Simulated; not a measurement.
Debugging a ladder of methods at one geometry of C2H3O, SMILES [CH]1CO1 (the Python package of the program (0.2.0)).

`methods_c2h3o.py`:
```python
"""C2H3O at several levels of theory."""

import warnings

import dft as az

warnings.simplefilter("ignore", az.DeckWarning)

geometry_ang = [
    ("C", [-0.7962, -0.2952, -0.2261]),
    ("C", [0.3596, 0.3234, 0.3014]),
    ("O", [0.0526, -1.0688, 0.3514]),
    ("H", [-0.9228, -0.6202, -1.2439]),
    ("H", [1.0973, 0.6672, -0.4303]),
    ("H", [0.2515, 0.9297, 1.2012]),
]
mol = az.Crystal.molecule()
for symbol, xyz in geometry_ang:
    mol = mol.atom(symbol, xyz)

setup = (
    mol.calculation()
    .basis(gaussian="cc-pVDZ")  # atom-centred Gaussian functions
    .spin("collinear", total=1)  # spin-polarised run
)

methods = ["mp2", "ccsd", "ccsd_t"]
batch = az.Session.batch([setup.correlation(m).input() for m in methods])
reports = sorted(batch.plan().execute().molecular_reports, key=lambda each: each["member"])
print(f"Hartree-Fock reference {reports[0]['reference_energy_ev'] / 27.211386246:.6f} Ha")
best = reports[-1]["free_energy_ev"] - reports[-1]["reference_energy_ev"]
for method, each in zip(methods, reports):
    gained = each["etot"] - each["reference_energy_ev"]
    print(f"{method:8s} total {each['free_energy_ev'] / 27.211386246:.6f} Ha  correlation {gained:9.4f} eV  ({100 * gained / best:.1f} % of the last)")
```

`python methods_c2h3o.py` gives:
```text
Hartree-Fock reference -152.224655 Ha
Traceback (most recent call last):
  File "methods_c2h3o.py", line 33, in <module>
    gained = each["etot"] - each["reference_energy_ev"]
             ~~~~^^^^^^^^
KeyError: 'etot'
```

What is wrong, and how is it mended?

The fault: the report has no such key (the free energy stands under free_energy_ev). The correction:

```diff
--- before
+++ after
@@ -32,3 +32,3 @@
 for method, each in zip(methods, reports):
-    gained = each["etot"] - each["reference_energy_ev"]
+    gained = each["free_energy_ev"] - each["reference_energy_ev"]
     print(f"{method:8s} total {each['free_energy_ev'] / 27.211386246:.6f} Ha  correlation {gained:9.4f} eV  ({100 * gained / best:.1f} % of the last)")
```

With that change:

```console
$ python methods_c2h3o.py
Hartree-Fock reference -152.224655 Ha
mp2      total -152.654137 Ha  correlation  -11.6868 eV  (91.5 % of the last)
ccsd     total -152.680545 Ha  correlation  -12.4054 eV  (97.1 % of the last)
ccsd_t   total -152.694193 Ha  correlation  -12.7768 eV  (100.0 % of the last)
```

What to keep in mind:
- Total energies depend on the basis set; only differences at equal settings carry meaning.
- The geometry is a force-field or estimated start, not a minimum of this method, and the basis set is short of its limit. A lower total doesn't mark the better method: functionals have no common bound, and MP2 and coupled cluster aren't variational.
- The species is open-shell (spin multiplicity 2).
- Inner cores stay frozen, so this is valence correlation.

(Lines on the test bed's own set-up are left out of the output.)

Two timed runs behind this (inputs of 6 atoms; 1 unconverged or failed) lasted 2.9 s of wall time each, on one thread of AMD EPYC 9B45 (Zen 5). The hosts were shared with other jobs. The program was a development build.
